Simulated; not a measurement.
F$_{2}$, closed-shell singlet (the spin of the measured ground state), most abundant isotopes (18.9984 and 18.9984 u). Constants from fifth-degree fits in 1/R to seven points on the lowest solution found; no spin–orbit coupling, no relativity up to Kr; ω_e x_e and α_e move by some per cent with the fit.

Cores are frozen in the correlated methods.

Codes used: unnamed code (Gaussian orbitals).

Total energies (hartree; each atom in its lowest state at that level) and vibrational constants (cm⁻¹):

```
level               E(F2) at r_e        E(F)   ω_e  ω_e x_e
------------------  ------------  ----------  ----  -------
PBE/def2-TZVPP       -199.422990  -99.669123   997      7.1
B3LYP/def2-TZVPP     -199.599537  -99.770147  1049      6.7
wB97M-V/def2-TZVPP   -199.550920  -99.745271  1103      6.5
CCSD(T)/def2-QZVPP   -199.360428  -99.651180   919       12
```

Work out D_e and D₀ in eV.


D_e = E(F) + E(F) − E(molecule), times 27.2114 eV; D₀ = D_e − (ω_e/2 − ω_e x_e/4)/8065.54.
- PBE/def2-TZVPP: D_e = 2.306, zero point 0.062, D₀ = 2.244 eV, 0.64 eV from the measured value
- B3LYP/def2-TZVPP: D_e = 1.612, zero point 0.065, D₀ = 1.547 eV, -0.05 eV from the measured value
- wB97M-V/def2-TZVPP: D_e = 1.643, zero point 0.068, D₀ = 1.575 eV, -0.03 eV from the measured value
- CCSD(T)/def2-QZVPP: D_e = 1.580, zero point 0.057, D₀ = 1.524 eV, -0.08 eV from the measured value
Measured D₀ = 1.602 eV [from 0 K enthalpies of formation in NIST CCCBDB]; it holds the spin–orbit terms that these runs lack.

Doubts at one or more of the structures used: a restricted determinant that unrestricted orbitals would lower (CCSD(T)/def2-QZVPP).

The program is an electronic-structure code.
